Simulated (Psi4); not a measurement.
**P3H3 (cyclo-(PH)3): r2SCAN/cc-pVTZ (sweep point 3)**

Aim: the vertical electron affinity of P3H3 (cyclo-(PH)3) at r2SCAN/cc-pVTZ (sweep point 3), from 2 runs. 

The calculation is run with Psi4 1.11.

### 1 The structure to begin with

The species is P3H3 (6 atoms), meant as a singlet with charge 0. Geometry: relaxed at GFN2-xTB.

Bond lengths: P1–P2 2.199 Å, P1–P3 2.168 Å, P2–P3 2.168 Å, P1–H4 1.401 Å, P2–H5 1.401 Å, P3–H6 1.401 Å. Angles: P1–P2–P3 59.5°, P2–P1–P3 59.5°, P1–P3–P2 60.9°, P1–P2–H5 97.4°, P3–P2–H5 94.1°, P2–P1–H4 97.4°, P3–P1–H4 94.1°, P1–P3–H6 93.9°, P2–P3–H6 93.9°.

### 2 The energy at r2SCAN/cc-pVTZ (sweep point 3)

The input, job.py:

```python
import psi4

psi4.set_memory('1600 MB')
psi4.set_num_threads(1)
psi4.set_output_file('psi4.out', False)

molecule = psi4.geometry("""
0 1
P      1.079820    -0.436260     0.558450
P     -0.155940     1.281560    -0.039180
P     -0.438170    -0.654020    -0.974030
H      0.251790    -0.903660     1.587250
H     -1.185550     1.094390     0.892150
H      0.448060    -0.382020    -2.024650
symmetry c1
""")

psi4.set_options({
    'basis': 'cc-pVTZ',
    'reference': 'rks',
    'puream': True,
    'scf_type': 'pk',
    'dft_radial_points': 99,
    'dft_spherical_points': 590,
})

energy_value = psi4.energy("r2scan")
print(f'total energy {energy_value:.8f} hartree = {energy_value * 27.211386:.5f} eV')
for k, v in sorted(psi4.core.scalar_variables().items()):
    print(f'{k:45s} {v:18.10f}')
```

Command:

```bash
python job.py
```

psi4.out:

```text
[...]
  Running in c1 symmetry.
[...]
  Nuclear repulsion =  199.171741553215043
[...]
  Multiplicity = 1
[...]
  Nalpha       = 24
  Nbeta        = 24
[...]
    Number of basis functions: 144
[...]
   @RKS iter   1: -1025.71364225475554    3.37064e-02   3.51834e-03 ADIIS/DIIS
[...]
   @RKS iter   9: -1025.83166477968643   -3.46124e-08   1.03585e-07 DIIS
[...]
    Orbital Energies [Eh]
    ---------------------
    Doubly Occupied:
       1A    -76.791117     2A    -76.791112     3A    -76.791030
       4A     -6.487175     5A     -6.486989     6A     -6.486946
       7A     -4.632129     8A     -4.631777     9A     -4.631735
      10A     -4.630461    11A     -4.630249    12A     -4.630125
      13A     -4.628278    14A     -4.627886    15A     -4.627806
      16A     -0.720642    17A     -0.539809    18A     -0.538431
      19A     -0.392271    20A     -0.358133    21A     -0.309665
      22A     -0.266257    23A     -0.253332    24A     -0.243253
[...]
  @RKS Final Energy: -1025.83166477968643
   => Energetics <=
    Nuclear Repulsion Energy =            199.1717415532150426
    One-Electron Energy =               -1814.7684511856009522
    Two-Electron Energy =                 660.5645794277154437
    DFT Exchange-Correlation Energy =     -70.7995345750158691
    Empirical Dispersion Energy =           0.0000000000000000
    VV10 Nonlocal Energy =                  0.0000000000000000
    Total Energy =                      -1025.8316647796864345
[...]
 Multipole Moments:
 ------------------------------------------------------------------------------------
     Multipole            Electronic (a.u.)      Nuclear  (a.u.)        Total (a.u.)
 ------------------------------------------------------------------------------------
 L = 1.  Multiply by 2.5417464519 to convert [e a0] to [Debye]
 Dipole X            :          0.7380332           -0.9101347           -0.1721015
 Dipole Y            :          0.2834177           -0.3584380           -0.0750203
 Dipole Z            :         -0.7120072            0.8521392            0.1401321
 Magnitude           :                                                    0.2342733
[...]
```

The script printed:

```text
total energy -1025.83166478 hartree = -27914.30140 eV
CURRENT ENERGY                                  -1025.8316647797
CURRENT REFERENCE ENERGY                        -1025.8316647797
DD SOLVATION ENERGY                                 0.0000000000
DFT FUNCTIONAL TOTAL ENERGY                     -1025.8316647797
DFT TOTAL ENERGY                                -1025.8316647797
DFT VV10 ENERGY                                     0.0000000000
DFT XC ENERGY                                     -70.7995345750
GRID ELECTRONS ALPHA                               24.0000005956
GRID ELECTRONS BETA                                24.0000005956
GRID ELECTRONS TOTAL                               48.0000011911
NUCLEAR REPULSION ENERGY                          199.1717415532
ONE-ELECTRON ENERGY                             -1814.7684511856
PCM POLARIZATION ENERGY                             0.0000000000
PE ENERGY                                           0.0000000000
SCF ITERATION ENERGY                            -1025.8316647797
SCF ITERATIONS                                      9.0000000000
SCF TOTAL ENERGY                                -1025.8316647797
TWO-ELECTRON ENERGY                               660.5645794277
XC GRID RADIAL POINTS                              99.0000000000
XC GRID SPHERICAL POINTS                          590.0000000000
XC GRID TOTAL POINTS                           329854.0000000000
```

Run time: 97 s. Hardware: 1 thread of Intel Xeon Platinum 8259CL at 2.50GHz (Skylake/Cascade Lake), shared host; peak memory 1.4 GiB.

### 3 The doublet anion at the same level

The input, h3p3.py:

```python
import psi4

psi4.set_memory(1600000000)
psi4.set_num_threads(1)
psi4.set_output_file('h3p3.out', False)

mol = psi4.geometry("""
-1 2
P      1.079820    -0.436260     0.558450
P     -0.155940     1.281560    -0.039180
P     -0.438170    -0.654020    -0.974030
H      0.251790    -0.903660     1.587250
H     -1.185550     1.094390     0.892150
H      0.448060    -0.382020    -2.024650
symmetry c1
""")

psi4.set_options({
    'basis': 'cc-pVTZ',
    'reference': 'uks',
    'puream': True,
    'scf_type': 'pk',
    'dft_radial_points': 99,
    'dft_spherical_points': 590,
    'maxiter': 150,
})

e_tot, wfn = psi4.energy("r2scan", return_wfn=True)
print('E =', round(e_tot, 9))
```

Command:

```bash
python h3p3.py
```

h3p3.out:

```text
[...]
  Running in c1 symmetry.
[...]
  Nuclear repulsion =  199.171741553215043
[...]
  Multiplicity = 2
[...]
  Nalpha       = 25
  Nbeta        = 24
[...]
    Number of basis functions: 144
[...]
   @UKS iter   1: -1025.55223218622018    1.95116e-01   4.49378e-03 DIIS/ADIIS
[...]
   @UKS iter  11: -1025.78854862706339   -1.69057e-08   6.62220e-07 DIIS
[...]
   @S^2 Observed:                7.619107415E-01
[...]
    Orbital Energies [Eh]
    ---------------------
    Alpha Occupied:
       1A    -76.567862     2A    -76.560051     3A    -76.560033
       4A     -6.266029     5A     -6.257533     6A     -6.257473
       7A     -4.411260     8A     -4.408369     9A     -4.408127
      10A     -4.403261    11A     -4.403042    12A     -4.399926
      13A     -4.399868    14A     -4.399551    15A     -4.399379
      16A     -0.507489    17A     -0.334015    18A     -0.328355
      19A     -0.185911    20A     -0.154984    21A     -0.103267
      22A     -0.060867    23A     -0.052000    24A     -0.039220
      25A      0.135749
    Alpha Virtual:
[...]
  @UKS Final Energy: -1025.78854862706339
   => Energetics <=
    Nuclear Repulsion Energy =            199.1717415532150426
    One-Electron Energy =               -1825.2660052666842603
    Two-Electron Energy =                 671.3762227744643951
    DFT Exchange-Correlation Energy =     -71.0705076880586262
    Empirical Dispersion Energy =           0.0000000000000000
    VV10 Nonlocal Energy =                  0.0000000000000000
    Total Energy =                      -1025.7885486270633919
[...]
 Multipole Moments:
 ------------------------------------------------------------------------------------
     Multipole            Electronic (a.u.)      Nuclear  (a.u.)        Total (a.u.)
 ------------------------------------------------------------------------------------
 L = 1.  Multiply by 2.5417464519 to convert [e a0] to [Debye]
 Dipole X            :          0.7259762           -0.9101347           -0.1841584
 Dipole Y            :          0.2334385           -0.3584380           -0.1249995
 Dipole Z            :         -0.8324830            0.8521392            0.0196562
 Magnitude           :                                                    0.2234403
[...]
```

The script printed:

```text
E = -1025.788548627
```

Wall time 2.6 min (1 thread of Intel Xeon Platinum 8259CL at 2.50GHz (Skylake/Cascade Lake), shared host); peak memory 1.4 GiB.

### 4 Outcome

At r2SCAN/cc-pVTZ (sweep point 3):

| quantity | value |
| --- | --- |
| singlet P3H3: total energy | -1025.83166 Eh |
| singlet P3H3: dipole moment | 0.60 D |
| singlet P3H3: HOMO energy | -6.62 eV |
| singlet P3H3: LUMO energy | -1.32 eV |
| singlet P3H3: HOMO–LUMO gap | 5.30 eV |
| doublet anion: total energy | -1025.78855 Eh |
| doublet anion: HOMO energy (highest over α and β) | 3.69 eV |
| doublet anion: LUMO energy (lowest over α and β) | 4.18 eV |
| doublet anion: ⟨S²⟩ | 0.762 |
| vertical electron affinity (to the doublet anion) | -1.173 eV |

**Reading.** The anion lies 1.17 eV (27 kcal/mol) above the neutral: the electron isn't bound at this level, and such a value depends on the basis. Without diffuse functions anions come out too high. The HOMO (doublet anion) lies at positive energy, 3.69 eV, as semi-local functionals often give for anions; only total energies tell whether the electron is bound.
